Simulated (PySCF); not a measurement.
Species: C3H4F2O.
Z-matrix (Å and degrees, GFN2-xTB geometry), rows numbered from 1:
```
C 
C   1  1.5269
F   2  1.3718  1  110.00
C   2  1.5096  1  110.55  3  -120.24
O   4  1.1731  2  131.13  1   110.12
F   4  1.3677  2  108.70  1   -68.82
H   1  1.0867  2  109.30  3   -59.15
H   1  1.0861  2  109.96  3  -179.35
H   1  1.0875  2  109.76  3    60.13
H   2  1.0995  1  111.37  3   118.33
```

The closed-shell ground state was solved at several levels (PySCF, density fitting, gas phase, non-relativistic).

```tsv
level	basis functions	HOMO (eV)	LUMO (eV)	gap (eV)	dipole (D)
PBE0/pcSseg-1	122	-9.27	-0.79	8.48	3.12
wB97X-D/def2-SVPD	161	-11.35	0.91	12.26	3.22
```

(1) Estimate the row for B3LYP/pcJ-1, a basis of 202 functions; the other rows only guide the guess.

(2) Over all these levels, which gives the widest orbital gap and which the narrowest?

(3) How far do the dipole and the HOMO energy spread over the levels?

Answers

(1) HOMO -9.01 eV, LUMO -1.08 eV, gap 7.93 eV, dipole 3.11 D.

(2) wB97X-D/def2-SVPD (range-separated hybrid) has the widest, 12.26 eV, and B3LYP/pcJ-1 (global hybrid, 20 % exact exchange) the narrowest, 7.93 eV. Functional and basis both differ between the two, so the spread mixes both effects.

(3) The dipole runs from 3.11 to 3.22 D (mean 3.15 D) and the HOMO from -11.35 to -9.01 eV.

One conformer stands for the species.

Wall times with 10 atoms in the input: PBE0/pcSseg-1 NMR shielding, 9 s on one thread of Arm Neoverse V1; B3LYP/pcJ-1 indirect spin-spin coupling, 22 s on one thread of Arm Neoverse V1; TDDFT wB97X-D/def2-SVPD, 58 s on one thread (processor not recorded). The times give a sense of scale, and aren't a controlled comparison. Some hosts were shared with other jobs, which can slow a run.
